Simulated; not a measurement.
Species: indium atom, In, charge 0, multiplicity 2.

Basis-set convergence of Hartree-Fock and CCSD correlation energies (hartree) with the program. Valence correlation only, unless marked. UHF or UKS for open shells. No spin-orbit coupling. Frozen are the shells of the preceding noble gas and the d and f shells that filled before the atom's block. Past Kr the def2 sets carry scalar-relativistic core potentials.

| basis | functions | E(HF) | E(corr, CCSD) |
|---|---|---|---|
| def2-SVP | 26 | -189.20634 | -0.03787 |
| def2-TZVPP | 50 | -189.21003 | -0.04141 |
| def2-QZVPP | 82 | -189.21066 | -0.04252 |

Extrapolating the two largest sets (X = 3 and 4) as X^-3: E(corr) = (64·(-0.04252) - 27·(-0.04141))/37 = -0.0433 Eh, an estimate of the basis-set limit. The largest set recovers 98.1 % of it, the smallest 87.4 %.
